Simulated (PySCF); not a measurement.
A geometry optimisation on thioacetone, `CC(C)=S`.

Method: PBE/6-31+G* geometry optimisation, gas phase (PySCF 2.14.0). Start geometry: GFN2-xTB. A driver script takes a list of jobs; this job's settings line and coordinates (Å) are shown.

Input:
```
{"job": {"xc": "PBE", "basis": "6-31+G*", "grid": 1, "kind": "geom"}, "charge": 0, "multiplicity": 1}
C     -1.244970    -0.162432     0.251909
C     -0.049676     0.348320    -0.475020
C      1.280083    -0.063993     0.053725
S     -0.190164     1.305636    -1.778891
H     -1.217988     0.161933     1.292839
H     -1.246400    -1.253125     0.251058
H     -2.161106     0.195613    -0.209849
H      2.083334     0.358497    -0.543852
H      1.391524     0.265625     1.087480
H      1.364246    -1.151420     0.048072
```

Output:
```
step   0  E = -515.74969263  max force = 0.017689
step   1  E = -515.75181795  max force = 0.001494
step   2  E = -515.75183303  max force = 0.000269
step   3  E = -515.75183350  max force = 0.000181
optimisation converged
```

Energies in Eh; «max force» is the largest Cartesian gradient component in Eh/bohr.

Q: Give the first gradient maximum in eV/Å.

A: With 1 Eh/bohr = 51.422 eV/Å, 0.910 eV/Å.

Q: How much energy does the optimisation release, in kJ/mol?

A: E(step 0) − E(last step) = 0.002141 Eh, which is 5.6 kJ/mol.

Main results: final energy -515.75183 Eh after 3 steps; dipole 3.06 D.

Q: Where do the atoms end?

A: 0.031 Å rms from the input after alignment:
```
atom  x, y, z in Å
C1    -1.2063   -0.0738    0.3167
C2    -0.0092    0.4584   -0.4318
C3     1.3283    0.0307    0.1198
S4    -0.1526    1.4324   -1.7536
H5    -1.1639    0.2419    1.3778
H6    -1.1888   -1.1815    0.3251
H7    -2.1524    0.2695   -0.1252
H8     2.1639    0.4435   -0.4631
H9     1.4259    0.3531    1.1752
H10    1.4011   -1.0747    0.1287
```

The run took 7.6 s of wall time on one thread of an AMD EPYC 9R45, shared host with 96 logical CPUs at a one-minute load of 18, and the process peaked at 0.39 GiB of memory.
Labels such as C1 count atoms from 1, the log's own numbers from 0.
